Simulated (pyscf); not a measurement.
Optimised with ωB97X-D3(BJ)/def2-SVP in PySCF.

Question: Cl–GaH–Cl + H₂C=CH₂ → H₃C–CH₂–Ga(Cl)–Cl
Surface: singlet. Broken: Ga–H. Formed: C–Ga, C–H. Give ΔE‡ and ΔE from M06-2X/def2-TZVP, relative to the separated reactants.

Answer: ΔE‡ = 52.9 kJ/mol, ΔE = -147.4 kJ/mol. ωB97M-D3(BJ)/def2-TZVP gives 69.2 kJ/mol and -138.4 kJ/mol. Zero-point energy shifts the barrier by +6.7 kJ/mol. It is an addition of Ga–H across the C=C bond, with an imaginary mode of 833i cm⁻¹. On the reactant side the descent ends in a bound adduct (not fully relaxed), 54.5 kJ/mol under the separated species and 107.6 kJ/mol under the saddle at ωB97X-D3(BJ)/def2-TZVP. On the product side the descent ends in a strained conformation of the product (not shown to be a minimum), 15.3 kJ/mol over the lowest minimum found and 192.8 kJ/mol under the saddle at ωB97X-D3(BJ). At the saddle there is also a short C–Ga contact that neither side keeps. At ωB97X-D3(BJ) the barrier from the zero used here is 53.0 kJ/mol. This is the saddle that the search found; another between the same sides may lie lower. Elements up to Kr have no core potential and no relativistic terms here.
